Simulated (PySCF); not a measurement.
PySCF input (MN15/def2-TZVPD):

```python
from pyscf import gto, scf, dft

mol = gto.M(
    atom='''
    C     1.32056975    0.24404560    0.00357452
    C     0.02503662    0.39748417   -0.00625528
    H     1.77580417   -0.75008802    0.02216143
    H     2.00843188    1.08316633   -0.00602326
    C    -1.20712725   -0.39301893   -0.00053230
    H    -0.98200093   -1.46922903    0.01806834
    H    -1.82155905   -0.16328037    0.87335447
    H    -1.81155081   -0.19163398   -0.88828261
    ''',
    basis='def2-tzvpd',
    charge=0,
    spin=1,
    verbose=4,
)

mf = dft.UKS(mol, xc='mn15').density_fit(auxbasis='def2-universal-jkfit')
mf.grids.level = 4
mf.conv_tol = 1e-9
mf.max_cycle = 100
mf.max_memory = 1500
mf.kernel()
if not mf.converged:
    mf = mf.newton()
    mf.kernel(mf.make_rdm1())
for _ in range(2):
    mo, _, stable, _ = mf.stability(return_status=True)
    if stable:
        break
    mf.kernel(mf.make_rdm1(mo, mf.mo_occ))
mf.analyze()
```

Part of the output, from the last SCF cycle to MO #104:

```
Extra cycle  E= -117.108290622146  delta_E= -1.82e-11  |g|= 2.28e-06  |ddm|= 2.26e-05
converged SCF energy = -117.108290622146  <S^2> = 0.76322147  2S+1 = 2.0131781
uhf_internal: lowest eigs of H = [0.23059909 0.25413207 0.32758078]
<class 'pyscf.df.df_jk.DFUKS'> wavefunction is stable in the internal stability analysis
**** SCF Summaries ****
Total Energy =                        -117.108290622145688
Nuclear Repulsion Energy =              64.008751685138861
One-electron Energy =                 -282.636535112945921
Two-electron Energy =                  101.519492805661372
Two-electron Coulomb Energy =          119.414427791050556
DFT Exchange-Correlation Energy =      -17.894934985389188
HOMO-LUMO gap [eV] =                     5.889638376389960
**** MO energy ****
                             alpha | beta                alpha | beta
MO #1   energy= -10.0649884174392  | -10.0568565930455  occ= 1 | 1
MO #2   energy= -10.0539615895917  | -10.0541481859245  occ= 1 | 1
MO #3   energy= -10.034969335588   | -10.0361332377705  occ= 1 | 1
MO #4   energy= -0.838772546505087 | -0.819622613934186 occ= 1 | 1
MO #5   energy= -0.747857981878742 | -0.742113867272682 occ= 1 | 1
MO #6   energy= -0.570800391130998 | -0.553078664632189 occ= 1 | 1
MO #7   energy= -0.497571438208764 | -0.478131180510111 occ= 1 | 1
MO #8   energy= -0.479576156148286 | -0.46744082904291  occ= 1 | 1
MO #9   energy= -0.470041429297293 | -0.462978802100933 occ= 1 | 1
MO #10  energy= -0.434513886484687 | -0.429292692265655 occ= 1 | 1
MO #11  energy= -0.30723277303839  | -0.299775344460301 occ= 1 | 1
MO #12  energy= -0.245253701805005 | -0.0288134818154333 occ= 1 | 0
MO #13  energy= 0.0403571016338048 | 0.0514255539585609 occ= 0 | 0
MO #14  energy= 0.0539949637961435 | 0.0596867682456443 occ= 0 | 0
MO #15  energy= 0.0817493323488727 | 0.0841069134663854 occ= 0 | 0
MO #16  energy= 0.0921779517315769 | 0.104642587529527  occ= 0 | 0
MO #17  energy= 0.127549525460225  | 0.134346988710795  occ= 0 | 0
MO #18  energy= 0.13405612889138   | 0.137480979772424  occ= 0 | 0
MO #19  energy= 0.136883443725071  | 0.143859272114672  occ= 0 | 0
MO #20  energy= 0.157960141742284  | 0.162878883742165  occ= 0 | 0
MO #21  energy= 0.162279677746535  | 0.164975907353938  occ= 0 | 0
MO #22  energy= 0.18610390929633   | 0.1894642460777    occ= 0 | 0
MO #23  energy= 0.191207080572402  | 0.196338968794475  occ= 0 | 0
MO #24  energy= 0.199558459283054  | 0.202135670052472  occ= 0 | 0
MO #25  energy= 0.21891477025481   | 0.22488655719146   occ= 0 | 0
MO #26  energy= 0.241540594768997  | 0.24362996083028   occ= 0 | 0
MO #27  energy= 0.255389888953943  | 0.263776347934339  occ= 0 | 0
MO #28  energy= 0.268483760611234  | 0.271268199548182  occ= 0 | 0
MO #29  energy= 0.270532158164119  | 0.276760572267774  occ= 0 | 0
MO #30  energy= 0.285546544121502  | 0.294169394849653  occ= 0 | 0
MO #31  energy= 0.293867270338575  | 0.305080944509164  occ= 0 | 0
MO #32  energy= 0.305801014804548  | 0.310676564470512  occ= 0 | 0
MO #33  energy= 0.308832138224519  | 0.317401753594059  occ= 0 | 0
MO #34  energy= 0.320233705892808  | 0.324448839519271  occ= 0 | 0
MO #35  energy= 0.328837431802075  | 0.334191754478965  occ= 0 | 0
MO #36  energy= 0.332154318218745  | 0.33882824178212   occ= 0 | 0
MO #37  energy= 0.342666528389349  | 0.346775030496807  occ= 0 | 0
MO #38  energy= 0.351554905989502  | 0.358323224157263  occ= 0 | 0
MO #39  energy= 0.358196969901081  | 0.359862516387522  occ= 0 | 0
MO #40  energy= 0.372632453039463  | 0.379021618204673  occ= 0 | 0
MO #41  energy= 0.377260544837075  | 0.384643915121313  occ= 0 | 0
MO #42  energy= 0.397917721818714  | 0.40217483715623   occ= 0 | 0
MO #43  energy= 0.426104761885194  | 0.427201543268802  occ= 0 | 0
MO #44  energy= 0.436269439030069  | 0.437107370370055  occ= 0 | 0
MO #45  energy= 0.438371970525236  | 0.441105737023698  occ= 0 | 0
MO #46  energy= 0.452737662985114  | 0.459652506382405  occ= 0 | 0
MO #47  energy= 0.463063804501129  | 0.468359790114712  occ= 0 | 0
MO #48  energy= 0.46675499597093   | 0.470865101419115  occ= 0 | 0
MO #49  energy= 0.481316401370672  | 0.484304199499056  occ= 0 | 0
MO #50  energy= 0.484554401287454  | 0.500011146502014  occ= 0 | 0
MO #51  energy= 0.506175546842544  | 0.5114573334147    occ= 0 | 0
MO #52  energy= 0.524607803503836  | 0.532374091322194  occ= 0 | 0
MO #53  energy= 0.528481065331056  | 0.532845481473263  occ= 0 | 0
MO #54  energy= 0.53761508658837   | 0.53766834712994   occ= 0 | 0
MO #55  energy= 0.547382267566979  | 0.566377793187382  occ= 0 | 0
MO #56  energy= 0.595674679786189  | 0.600793706967355  occ= 0 | 0
MO #57  energy= 0.623299290385365  | 0.625010166043486  occ= 0 | 0
MO #58  energy= 0.624156893690541  | 0.625653525027675  occ= 0 | 0
MO #59  energy= 0.661909877201313  | 0.671589847388989  occ= 0 | 0
MO #60  energy= 0.676216755332195  | 0.680135477387426  occ= 0 | 0
MO #61  energy= 0.679055932858529  | 0.682597077214499  occ= 0 | 0
MO #62  energy= 0.711712420023003  | 0.717042093779929  occ= 0 | 0
MO #63  energy= 0.731577373691902  | 0.734788358352793  occ= 0 | 0
MO #64  energy= 0.740985754775548  | 0.741278652415236  occ= 0 | 0
MO #65  energy= 0.74426360707637   | 0.748675222266747  occ= 0 | 0
MO #66  energy= 0.755008565382284  | 0.760738883697885  occ= 0 | 0
MO #67  energy= 0.779074284577424  | 0.783127973228492  occ= 0 | 0
MO #68  energy= 0.794043295078729  | 0.80548968314428   occ= 0 | 0
MO #69  energy= 0.831187837438613  | 0.834501554128426  occ= 0 | 0
MO #70  energy= 0.849790762378311  | 0.857783606786114  occ= 0 | 0
MO #71  energy= 0.850291502401369  | 0.864792877351375  occ= 0 | 0
MO #72  energy= 0.92026064970712   | 0.922994588735111  occ= 0 | 0
MO #73  energy= 0.937669384640922  | 0.955261906887582  occ= 0 | 0
MO #74  energy= 1.00045073277201   | 1.01785248236452   occ= 0 | 0
MO #75  energy= 1.04249114332341   | 1.04287476027528   occ= 0 | 0
MO #76  energy= 1.07210867289504   | 1.06952834059362   occ= 0 | 0
MO #77  energy= 1.10550438299036   | 1.11505876349614   occ= 0 | 0
MO #78  energy= 1.17919363387472   | 1.18755786852029   occ= 0 | 0
MO #79  energy= 1.20455628466063   | 1.22228674199034   occ= 0 | 0
MO #80  energy= 1.23709864627986   | 1.24725934741107   occ= 0 | 0
MO #81  energy= 1.29436691062289   | 1.31542321711104   occ= 0 | 0
MO #82  energy= 1.34294113837976   | 1.35165859757351   occ= 0 | 0
MO #83  energy= 1.37493167016972   | 1.39031549978585   occ= 0 | 0
MO #84  energy= 1.47760298733111   | 1.49906033190389   occ= 0 | 0
MO #85  energy= 1.54896198331103   | 1.57719861242269   occ= 0 | 0
MO #86  energy= 1.61475683607679   | 1.61195829977784   occ= 0 | 0
MO #87  energy= 1.62782917372401   | 1.62889453609803   occ= 0 | 0
MO #88  energy= 1.70966221396005   | 1.77176971047315   occ= 0 | 0
MO #89  energy= 1.76884419981557   | 1.77479086387146   occ= 0 | 0
MO #90  energy= 1.77292899047544   | 1.79236598528591   occ= 0 | 0
MO #91  energy= 1.7893735207026    | 1.8163541636547    occ= 0 | 0
MO #92  energy= 1.82853547582395   | 1.8312309331522    occ= 0 | 0
MO #93  energy= 1.83964427227625   | 1.84317115462899   occ= 0 | 0
MO #94  energy= 1.87184510827597   | 1.88240681074362   occ= 0 | 0
MO #95  energy= 1.89047875079247   | 1.9011826116048    occ= 0 | 0
MO #96  energy= 1.91257075922376   | 1.91591725345268   occ= 0 | 0
MO #97  energy= 1.94017609210186   | 1.94063725537618   occ= 0 | 0
MO #98  energy= 1.97622985603468   | 1.98625095139319   occ= 0 | 0
MO #99  energy= 1.99708782931281   | 1.9946995599958    occ= 0 | 0
MO #100 energy= 2.04736437259152   | 2.05719553569891   occ= 0 | 0
MO #101 energy= 2.1145788011566    | 2.1342833694744    occ= 0 | 0
MO #102 energy= 2.14054358457156   | 2.15406339730318   occ= 0 | 0
MO #103 energy= 2.20886860386202   | 2.21231583228943   occ= 0 | 0
MO #104 energy= 2.28909550835644   | 2.29276347558084   occ= 0 | 0
```
